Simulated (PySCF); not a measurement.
Gas-phase reaction: 2 Al + 3 F2 = 2 AlF3

Computed with PySCF and rigid-rotor harmonic-oscillator thermochemistry at 1 bar. The comparison is the NASA 1993 polynomial table, which mixes measured and estimated data. † marks an energy on the PBE0/def2-TZVP geometry and frequencies; other levels use their own. MP2 and CCSD(T) freeze the core. Open shells (unrestricted): Al (multiplicity 2, electronic degeneracy 6); the rest are closed-shell singlets. Spin-orbit splitting is ignored; it lowers the true energy and changes the entropy of Al. B3LYP is the form with VWN-RPA correlation. MP2 isn't extrapolated to the basis-set limit; its ΔH°(298 K) is -3096.2 kJ in def2-SVP and -3185.7 kJ in def2-TZVPP. CCSD(T) isn't extrapolated to the basis-set limit; its ΔH°(298 K) is -2946.1 kJ in def2-SVP and -3035.0 kJ in def2-TZVPP. The harmonic model lacks anharmonicity and excited electronic states, which grow with temperature; levels with a mode under 35 cm⁻¹ are left out. The table's entry may be an old estimate for AlF3 (not checked at source).

```json
[
 {"level": "table", "ΔH°(298 K), kJ": "-3078.0", "minus table": "-", "ΔG°(2000 K), kJ": "-2311.3"},
 {"level": "B3LYP/def2-TZVP†", "ΔH°(298 K), kJ": "-2992.2", "minus table": "85.8", "ΔG°(2000 K), kJ": "-2241.2"},
 {"level": "BLYP/def2-TZVP†", "ΔH°(298 K), kJ": "-2890.5", "minus table": "187.5", "ΔG°(2000 K), kJ": "-2139.4"},
 {"level": "CCSD(T)/def2-SVP†", "ΔH°(298 K), kJ": "-2946.1", "minus table": "131.9", "ΔG°(2000 K), kJ": "-2195.1"},
 {"level": "HF/def2-TZVP†", "ΔH°(298 K), kJ": "-3093.5", "minus table": "-15.5", "ΔG°(2000 K), kJ": "-2342.5"},
 {"level": "M06-2X/def2-TZVP†", "ΔH°(298 K), kJ": "-3104.9", "minus table": "-26.9", "ΔG°(2000 K), kJ": "-2353.9"},
 {"level": "MP2/def2-TZVPP†", "ΔH°(298 K), kJ": "-3185.7", "minus table": "-107.7", "ΔG°(2000 K), kJ": "-2434.7"},
 {"level": "PBE/def2-SVP", "ΔH°(298 K), kJ": "-2828.2", "minus table": "249.8", "ΔG°(2000 K), kJ": "-2077.2"},
 {"level": "PBE0/def2-SVP†", "ΔH°(298 K), kJ": "-2928.1", "minus table": "149.9", "ΔG°(2000 K), kJ": "-2177.1"},
 {"level": "PBE0/def2-TZVP", "ΔH°(298 K), kJ": "-2984.0", "minus table": "94.0", "ΔG°(2000 K), kJ": "-2232.9"},
 {"level": "LDA/def2-TZVP†", "ΔH°(298 K), kJ": "-3025.5", "minus table": "52.5", "ΔG°(2000 K), kJ": "-2274.4"},
 {"level": "ωB97M-V/def2-TZVP†", "ΔH°(298 K), kJ": "-3040.2", "minus table": "37.8", "ΔG°(2000 K), kJ": "-2289.2"}
]
```
